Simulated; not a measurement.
Job for the program: R-CAM-B3LYP/def2-TZVPPD on CH2O (SMILES C=O). Files ending in .json are basis or fitting sets from the Basis Set Exchange.

Input:
```yaml
crystal:
  periodic: [false, false, false]
  atoms:
    - {symbol: C, position_ang: [-0.71125908, -0.22275921, 3.08357667]}
    - {symbol: O, position_ang: [0.26033522, -0.12736014, 3.77950468]}
    - {symbol: H, position_ang: [-1.03030176, -1.18913322, 2.64782842]}
    - {symbol: H, position_ang: [-1.34528253, 0.65055817, 2.83641514]}
basis:
  gaussian:
    orbitals: def2-TZVPPD.json
hamiltonian:
  xc: {name: CAM-B3LYP}
scf: {lower_state_search: off}
```

The log:

```
WARN dft: RAYON_NUM_THREADS=1 ignored (pool sized by the plan → 1); use --threads N
Functional definition: CAM-B3LYP
these checks for a lower state are left out or cut short: stability, starts, cluster_reference, orbital_swaps, neighbouring_geometries, increment
integrals: 0.02 GiB planned
476 factors; their error is unknown
integrals: 0.05 GiB planned
160 factors; integrals over basis functions are off by at most 3.9e-5 eV
mean field: 0.28 GiB planned
mean field evaluation 1: about -3112.9507 eV, gradient 4.1e1 eV
mean field evaluation 2: about -3108.9965 eV, gradient 6.4e1 eV
mean field evaluation 4: about -3115.8519 eV, gradient 1.7e0 eV
mean field evaluation 8: about -3115.8582 eV, gradient 6.0e-2 eV
mean field evaluation 16: about -3115.8552 eV, gradient 2.2e-6 eV
mean field -3115.85515434 eV, -114.5055649195 hartree, gradient 2.5e-6 eV, S^2 0.000000; 0 other end points of the search recorded, 0 dependent functions left out
reference -3115.85525647 eV, -114.5055686728 hartree; 8, 8 occupied and 103, 103 virtual orbitals, 476 factors
Total energy: -3115.85525647 eV, -114.5055686728 hartree
Checks for a lower state left out: stability, starts, cluster_reference, orbital_swaps, neighbouring_geometries, increment
```

The run converged.

Cost: about 1.2 core-seconds (a rough figure).
